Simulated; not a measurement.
## Molecular dynamics of CH6

The input (input.yaml):

```yaml
crystal:
  periodic: [false, false, false]
  atoms:
    - { symbol: C, position_ang: [-0.088574, -0.022701, -1.223426] }
    - { symbol: H, position_ang: [-0.251975, 0.860475, -1.846729] }
    - { symbol: H, position_ang: [0.038662, -0.901065, -1.861786] }
    - { symbol: H, position_ang: [-0.951238, -0.170365, -0.568166] }
    - { symbol: H, position_ang: [0.809962, 0.120617, -0.617312] }
    - { symbol: H, position_ang: [0.130435, -0.136828, 2.754988] }
    - { symbol: H, position_ang: [0.312727, 0.249767, 3.362529] }
basis:
  gaussian: { orbitals: "6-31G*" }
hamiltonian:
  xc: b3lyp
md:
  timestep: 0.5
  n_steps: 266
  ensemble: nve
  temperature: 500.0
  initial_velocities: maxwell_boltzmann
  seed: 316987
```

Run as:

```bash
$ dft run input.yaml --threads 1 --pin off --max-ram 2048MiB --backend cpu --events-out ev --progress --plain --runs-dir out
```

It starts from a relaxed structure.

Output, in part (one step line in 3, the closing report, with atoms numbered from 0):

```
md step     0: t =     0.00 fs  T =   500.0 K  F+E_penalty+E_count = -1134.54722817 eV  E_kin = 0.323150 eV  conserved = -1134.22407817 eV  (17 SCF iters)
md step     3: t =     1.50 fs  T =   350.5 K  F+E_penalty+E_count = -1134.44795720 eV  E_kin = 0.226548 eV  conserved = -1134.22140874 eV  (18 SCF iters)
md step     6: t =     3.00 fs  T =   281.5 K  F+E_penalty+E_count = -1134.40372164 eV  E_kin = 0.181926 eV  conserved = -1134.22179595 eV  (18 SCF iters)
md step     9: t =     4.50 fs  T =   315.7 K  F+E_penalty+E_count = -1134.42635401 eV  E_kin = 0.204023 eV  conserved = -1134.22233145 eV  (20 SCF iters)
md step    12: t =     6.00 fs  T =   314.4 K  F+E_penalty+E_count = -1134.42548888 eV  E_kin = 0.203196 eV  conserved = -1134.22229288 eV  (19 SCF iters)
md step    15: t =     7.50 fs  T =   285.2 K  F+E_penalty+E_count = -1134.40635232 eV  E_kin = 0.184319 eV  conserved = -1134.22203300 eV  (19 SCF iters)
md step    18: t =     9.00 fs  T =   321.0 K  F+E_penalty+E_count = -1134.42862707 eV  E_kin = 0.207446 eV  conserved = -1134.22118080 eV  (20 SCF iters)
md step    21: t =    10.50 fs  T =   482.1 K  F+E_penalty+E_count = -1134.53556957 eV  E_kin = 0.311577 eV  conserved = -1134.22399233 eV  (19 SCF iters)
md step    24: t =    12.00 fs  T =   373.7 K  F+E_penalty+E_count = -1134.46353454 eV  E_kin = 0.241495 eV  conserved = -1134.22203971 eV  (19 SCF iters)
md step    27: t =    13.50 fs  T =   262.0 K  F+E_penalty+E_count = -1134.39017512 eV  E_kin = 0.169319 eV  conserved = -1134.22085579 eV  (21 SCF iters)
md step    30: t =    15.00 fs  T =   352.1 K  F+E_penalty+E_count = -1134.45068841 eV  E_kin = 0.227593 eV  conserved = -1134.22309495 eV  (19 SCF iters)
md step    33: t =    16.50 fs  T =   322.6 K  F+E_penalty+E_count = -1134.43054595 eV  E_kin = 0.208516 eV  conserved = -1134.22203023 eV  (19 SCF iters)
md step    36: t =    18.00 fs  T =   280.5 K  F+E_penalty+E_count = -1134.40333606 eV  E_kin = 0.181279 eV  conserved = -1134.22205745 eV  (18 SCF iters)
md step    39: t =    19.50 fs  T =   309.7 K  F+E_penalty+E_count = -1134.42168554 eV  E_kin = 0.200180 eV  conserved = -1134.22150539 eV  (19 SCF iters)
md step    42: t =    21.00 fs  T =   434.1 K  F+E_penalty+E_count = -1134.50362297 eV  E_kin = 0.280577 eV  conserved = -1134.22304607 eV  (18 SCF iters)
md step    45: t =    22.50 fs  T =   397.5 K  F+E_penalty+E_count = -1134.48001335 eV  E_kin = 0.256934 eV  conserved = -1134.22307885 eV  (19 SCF iters)
md step    48: t =    24.00 fs  T =   240.8 K  F+E_penalty+E_count = -1134.37605750 eV  E_kin = 0.155620 eV  conserved = -1134.22043763 eV  (20 SCF iters)
md step    51: t =    25.50 fs  T =   337.2 K  F+E_penalty+E_count = -1134.44089581 eV  E_kin = 0.217919 eV  conserved = -1134.22297717 eV  (18 SCF iters)
md step    54: t =    27.00 fs  T =   346.2 K  F+E_penalty+E_count = -1134.44648044 eV  E_kin = 0.223777 eV  conserved = -1134.22270360 eV  (19 SCF iters)
md step    57: t =    28.50 fs  T =   257.7 K  F+E_penalty+E_count = -1134.38775456 eV  E_kin = 0.166554 eV  conserved = -1134.22120072 eV  (19 SCF iters)
md step    60: t =    30.00 fs  T =   327.3 K  F+E_penalty+E_count = -1134.43384243 eV  E_kin = 0.211511 eV  conserved = -1134.22233110 eV  (19 SCF iters)
md step    63: t =    31.50 fs  T =   405.7 K  F+E_penalty+E_count = -1134.48481665 eV  E_kin = 0.262204 eV  conserved = -1134.22261232 eV  (18 SCF iters)
md step    66: t =    33.00 fs  T =   374.2 K  F+E_penalty+E_count = -1134.46479847 eV  E_kin = 0.241818 eV  conserved = -1134.22298050 eV  (18 SCF iters)
md step    69: t =    34.50 fs  T =   240.7 K  F+E_penalty+E_count = -1134.37658695 eV  E_kin = 0.155583 eV  conserved = -1134.22100391 eV  (19 SCF iters)
md step    72: t =    36.00 fs  T =   290.9 K  F+E_penalty+E_count = -1134.40999419 eV  E_kin = 0.188034 eV  conserved = -1134.22196068 eV  (19 SCF iters)
md step    75: t =    37.50 fs  T =   364.4 K  F+E_penalty+E_count = -1134.45903517 eV  E_kin = 0.235480 eV  conserved = -1134.22355558 eV  (19 SCF iters)
md step    78: t =    39.00 fs  T =   244.1 K  F+E_penalty+E_count = -1134.37872680 eV  E_kin = 0.157762 eV  conserved = -1134.22096450 eV  (19 SCF iters)
md step    81: t =    40.50 fs  T =   299.6 K  F+E_penalty+E_count = -1134.41573024 eV  E_kin = 0.193614 eV  conserved = -1134.22211668 eV  (20 SCF iters)
md step    84: t =    42.00 fs  T =   401.7 K  F+E_penalty+E_count = -1134.48268687 eV  E_kin = 0.259647 eV  conserved = -1134.22304031 eV  (19 SCF iters)
md step    87: t =    43.50 fs  T =   348.2 K  F+E_penalty+E_count = -1134.44740455 eV  E_kin = 0.225047 eV  conserved = -1134.22235783 eV  (19 SCF iters)
md step    90: t =    45.00 fs  T =   244.6 K  F+E_penalty+E_count = -1134.37993218 eV  E_kin = 0.158078 eV  conserved = -1134.22185378 eV  (19 SCF iters)
md step    93: t =    46.50 fs  T =   235.2 K  F+E_penalty+E_count = -1134.37337817 eV  E_kin = 0.152018 eV  conserved = -1134.22136050 eV  (21 SCF iters)
md step    96: t =    48.00 fs  T =   329.7 K  F+E_penalty+E_count = -1134.43666666 eV  E_kin = 0.213110 eV  conserved = -1134.22355617 eV  (19 SCF iters)
md step    99: t =    49.50 fs  T =   236.0 K  F+E_penalty+E_count = -1134.37396668 eV  E_kin = 0.152517 eV  conserved = -1134.22144961 eV  (20 SCF iters)
md step   102: t =    51.00 fs  T =   259.2 K  F+E_penalty+E_count = -1134.38876660 eV  E_kin = 0.167520 eV  conserved = -1134.22124658 eV  (19 SCF iters)
md step   105: t =    52.50 fs  T =   414.4 K  F+E_penalty+E_count = -1134.49183222 eV  E_kin = 0.267836 eV  conserved = -1134.22399658 eV  (19 SCF iters)
md step   108: t =    54.00 fs  T =   308.7 K  F+E_penalty+E_count = -1134.42130143 eV  E_kin = 0.199511 eV  conserved = -1134.22179052 eV  (18 SCF iters)
md step   111: t =    55.50 fs  T =   217.8 K  F+E_penalty+E_count = -1134.36269666 eV  E_kin = 0.140781 eV  conserved = -1134.22191521 eV  (19 SCF iters)
md step   114: t =    57.00 fs  T =   210.7 K  F+E_penalty+E_count = -1134.35798869 eV  E_kin = 0.136189 eV  conserved = -1134.22179980 eV  (19 SCF iters)
md step   117: t =    58.50 fs  T =   259.5 K  F+E_penalty+E_count = -1134.39029028 eV  E_kin = 0.167726 eV  conserved = -1134.22256386 eV  (19 SCF iters)
md step   120: t =    60.00 fs  T =   225.5 K  F+E_penalty+E_count = -1134.36824483 eV  E_kin = 0.145742 eV  conserved = -1134.22250243 eV  (19 SCF iters)
md step   123: t =    61.50 fs  T =   192.5 K  F+E_penalty+E_count = -1134.34500407 eV  E_kin = 0.124407 eV  conserved = -1134.22059748 eV  (21 SCF iters)
md step   126: t =    63.00 fs  T =   376.8 K  F+E_penalty+E_count = -1134.46731413 eV  E_kin = 0.243512 eV  conserved = -1134.22380173 eV  (19 SCF iters)
md step   129: t =    64.50 fs  T =   325.4 K  F+E_penalty+E_count = -1134.43274293 eV  E_kin = 0.210275 eV  conserved = -1134.22246827 eV  (19 SCF iters)
md step   132: t =    66.00 fs  T =   198.0 K  F+E_penalty+E_count = -1134.34913873 eV  E_kin = 0.127973 eV  conserved = -1134.22116581 eV  (21 SCF iters)
md step   135: t =    67.50 fs  T =   215.7 K  F+E_penalty+E_count = -1134.36198269 eV  E_kin = 0.139399 eV  conserved = -1134.22258382 eV  (19 SCF iters)
md step   138: t =    69.00 fs  T =   212.5 K  F+E_penalty+E_count = -1134.35930131 eV  E_kin = 0.137317 eV  conserved = -1134.22198431 eV  (19 SCF iters)
md step   141: t =    70.50 fs  T =   202.4 K  F+E_penalty+E_count = -1134.35336447 eV  E_kin = 0.130839 eV  conserved = -1134.22252515 eV  (20 SCF iters)
md step   144: t =    72.00 fs  T =   181.4 K  F+E_penalty+E_count = -1134.33817922 eV  E_kin = 0.117231 eV  conserved = -1134.22094870 eV  (19 SCF iters)
md step   147: t =    73.50 fs  T =   338.8 K  F+E_penalty+E_count = -1134.44200267 eV  E_kin = 0.218961 eV  conserved = -1134.22304192 eV  (18 SCF iters)
md step   150: t =    75.00 fs  T =   337.4 K  F+E_penalty+E_count = -1134.44136210 eV  E_kin = 0.218081 eV  conserved = -1134.22328150 eV  (18 SCF iters)
md step   153: t =    76.50 fs  T =   180.6 K  F+E_penalty+E_count = -1134.33736204 eV  E_kin = 0.116725 eV  conserved = -1134.22063671 eV  (19 SCF iters)
md step   156: t =    78.00 fs  T =   236.7 K  F+E_penalty+E_count = -1134.37578405 eV  E_kin = 0.152993 eV  conserved = -1134.22279068 eV  (18 SCF iters)
md step   159: t =    79.50 fs  T =   229.6 K  F+E_penalty+E_count = -1134.37055951 eV  E_kin = 0.148403 eV  conserved = -1134.22215676 eV  (19 SCF iters)
md step   162: t =    81.00 fs  T =   197.9 K  F+E_penalty+E_count = -1134.34981677 eV  E_kin = 0.127918 eV  conserved = -1134.22189838 eV  (19 SCF iters)
md step   165: t =    82.50 fs  T =   209.8 K  F+E_penalty+E_count = -1134.35740709 eV  E_kin = 0.135589 eV  conserved = -1134.22181808 eV  (19 SCF iters)
md step   168: t =    84.00 fs  T =   309.3 K  F+E_penalty+E_count = -1134.42208806 eV  E_kin = 0.199918 eV  conserved = -1134.22216983 eV  (18 SCF iters)
md step   171: t =    85.50 fs  T =   372.5 K  F+E_penalty+E_count = -1134.46424551 eV  E_kin = 0.240754 eV  conserved = -1134.22349106 eV  (19 SCF iters)
md step   174: t =    87.00 fs  T =   234.7 K  F+E_penalty+E_count = -1134.37261682 eV  E_kin = 0.151702 eV  conserved = -1134.22091507 eV  (19 SCF iters)
md step   177: t =    88.50 fs  T =   270.5 K  F+E_penalty+E_count = -1134.39696528 eV  E_kin = 0.174856 eV  conserved = -1134.22210935 eV  (19 SCF iters)
md step   180: t =    90.00 fs  T =   310.7 K  F+E_penalty+E_count = -1134.42380884 eV  E_kin = 0.200797 eV  conserved = -1134.22301197 eV  (18 SCF iters)
md step   183: t =    91.50 fs  T =   234.5 K  F+E_penalty+E_count = -1134.37288596 eV  E_kin = 0.151543 eV  conserved = -1134.22134343 eV  (20 SCF iters)
md step   186: t =    93.00 fs  T =   274.1 K  F+E_penalty+E_count = -1134.39926363 eV  E_kin = 0.177165 eV  conserved = -1134.22209859 eV  (18 SCF iters)
md step   189: t =    94.50 fs  T =   340.8 K  F+E_penalty+E_count = -1134.44251438 eV  E_kin = 0.220259 eV  conserved = -1134.22225563 eV  (18 SCF iters)
md step   192: t =    96.00 fs  T =   366.3 K  F+E_penalty+E_count = -1134.45955267 eV  E_kin = 0.236754 eV  conserved = -1134.22279833 eV  (19 SCF iters)
md step   195: t =    97.50 fs  T =   276.9 K  F+E_penalty+E_count = -1134.40062671 eV  E_kin = 0.178964 eV  conserved = -1134.22166303 eV  (18 SCF iters)
md step   198: t =    99.00 fs  T =   288.9 K  F+E_penalty+E_count = -1134.40832957 eV  E_kin = 0.186703 eV  conserved = -1134.22162661 eV  (20 SCF iters)
md step   201: t =   100.50 fs  T =   374.2 K  F+E_penalty+E_count = -1134.46510216 eV  E_kin = 0.241860 eV  conserved = -1134.22324264 eV  (18 SCF iters)
md step   204: t =   102.00 fs  T =   288.2 K  F+E_penalty+E_count = -1134.40761201 eV  E_kin = 0.186238 eV  conserved = -1134.22137415 eV  (20 SCF iters)
md step   207: t =   103.50 fs  T =   307.8 K  F+E_penalty+E_count = -1134.42063480 eV  E_kin = 0.198917 eV  conserved = -1134.22171771 eV  (20 SCF iters)
md step   210: t =   105.00 fs  T =   384.0 K  F+E_penalty+E_count = -1134.47109952 eV  E_kin = 0.248196 eV  conserved = -1134.22290353 eV  (19 SCF iters)
md step   213: t =   106.50 fs  T =   349.5 K  F+E_penalty+E_count = -1134.44809007 eV  E_kin = 0.225897 eV  conserved = -1134.22219287 eV  (19 SCF iters)
md step   216: t =   108.00 fs  T =   292.7 K  F+E_penalty+E_count = -1134.41104907 eV  E_kin = 0.189158 eV  conserved = -1134.22189156 eV  (19 SCF iters)
md step   219: t =   109.50 fs  T =   290.8 K  F+E_penalty+E_count = -1134.40943541 eV  E_kin = 0.187932 eV  conserved = -1134.22150321 eV  (19 SCF iters)
md step   222: t =   111.00 fs  T =   383.7 K  F+E_penalty+E_count = -1134.47088935 eV  E_kin = 0.248011 eV  conserved = -1134.22287823 eV  (19 SCF iters)
md step   225: t =   112.50 fs  T =   343.9 K  F+E_penalty+E_count = -1134.44437416 eV  E_kin = 0.222259 eV  conserved = -1134.22211521 eV  (19 SCF iters)
md step   228: t =   114.00 fs  T =   325.1 K  F+E_penalty+E_count = -1134.43137624 eV  E_kin = 0.210121 eV  conserved = -1134.22125539 eV  (19 SCF iters)
md step   231: t =   115.50 fs  T =   427.4 K  F+E_penalty+E_count = -1134.49956232 eV  E_kin = 0.276255 eV  conserved = -1134.22330707 eV  (18 SCF iters)
md step   234: t =   117.00 fs  T =   340.5 K  F+E_penalty+E_count = -1134.44205854 eV  E_kin = 0.220041 eV  conserved = -1134.22201709 eV  (18 SCF iters)
md step   237: t =   118.50 fs  T =   259.3 K  F+E_penalty+E_count = -1134.38900143 eV  E_kin = 0.167570 eV  conserved = -1134.22143130 eV  (19 SCF iters)
md step   240: t =   120.00 fs  T =   294.9 K  F+E_penalty+E_count = -1134.41278923 eV  E_kin = 0.190615 eV  conserved = -1134.22217404 eV  (18 SCF iters)
md step   243: t =   121.50 fs  T =   357.8 K  F+E_penalty+E_count = -1134.45356315 eV  E_kin = 0.231226 eV  conserved = -1134.22233697 eV  (19 SCF iters)
md step   246: t =   123.00 fs  T =   369.1 K  F+E_penalty+E_count = -1134.46100613 eV  E_kin = 0.238563 eV  conserved = -1134.22244355 eV  (18 SCF iters)
md step   249: t =   124.50 fs  T =   335.5 K  F+E_penalty+E_count = -1134.43790719 eV  E_kin = 0.216842 eV  conserved = -1134.22106561 eV  (19 SCF iters)
md step   252: t =   126.00 fs  T =   443.8 K  F+E_penalty+E_count = -1134.50989911 eV  E_kin = 0.286836 eV  conserved = -1134.22306271 eV  (18 SCF iters)
md step   255: t =   127.50 fs  T =   381.7 K  F+E_penalty+E_count = -1134.46947602 eV  E_kin = 0.246677 eV  conserved = -1134.22279855 eV  (18 SCF iters)
md step   258: t =   129.00 fs  T =   232.9 K  F+E_penalty+E_count = -1134.37135710 eV  E_kin = 0.150505 eV  conserved = -1134.22085211 eV  (20 SCF iters)
md step   261: t =   130.50 fs  T =   294.1 K  F+E_penalty+E_count = -1134.41256812 eV  E_kin = 0.190094 eV  conserved = -1134.22247384 eV  (19 SCF iters)
md step   264: t =   132.00 fs  T =   332.2 K  F+E_penalty+E_count = -1134.43684590 eV  E_kin = 0.214729 eV  conserved = -1134.22211656 eV  (19 SCF iters)
md step   266: t =   133.00 fs  T =   345.0 K  F+E_penalty+E_count = -1134.44499488 eV  E_kin = 0.222964 eV  conserved = -1134.22203098 eV  (19 SCF iters)
Total energy: -1134.44517247 eV, -41.6900911337 hartree
Atom 0 at    -0.084315     0.113652    -1.221673 Å, force    -0.107098    -0.996933    -0.633276 eV/Å
Atom 1 at    -0.155675    -0.551980    -2.133565 Å, force     0.134824     0.826092     0.823931 eV/Å
Atom 2 at     0.037601    -0.548034    -0.335539 Å, force    -0.043127     0.648041    -0.388158 eV/Å
Atom 3 at    -0.964921     0.740412    -1.156491 Å, force    -0.670922    -0.226140     0.194984 eV/Å
Atom 4 at     0.710757     0.843883    -1.325343 Å, force     0.686329    -0.251400     0.002479 eV/Å
Atom 5 at     0.178712    -0.982268     3.459300 Å, force     0.075597    -0.175923    -1.094210 eV/Å
Atom 6 at     0.231353    -1.104148     2.694270 Å, force    -0.075604     0.176263     1.094250 eV/Å
Dipole moment:    -0.003400     0.013131    -0.001590 e Å
```

The run went to its last step. The conserved energy stayed within 0.52 meV per atom of its start (net change 0.29 meV per atom), so the integration is sound. A run of 0.13 ps of so small a system gives no equilibrium averages.

The same pairs are bonded in the first frame and the last. Pairs count as bonded within 1.25 times the sum of covalent radii (0.12 Å more for H–H).

Last frame:

```xyz
7
Properties=species:S:1:pos:R:3
C -0.084 0.114 -1.222
H -0.156 -0.552 -2.134
H 0.038 -0.548 -0.336
H -0.965 0.740 -1.157
H 0.711 0.844 -1.325
H 0.179 -0.982 3.459
H 0.231 -1.104 2.694
```

The run took 2.6 min on 1 thread of Intel(R) Xeon(R) Platinum 8375C CPU @ 2.90GHz (Ice Lake) (shared host), peak memory 0.092 GiB.
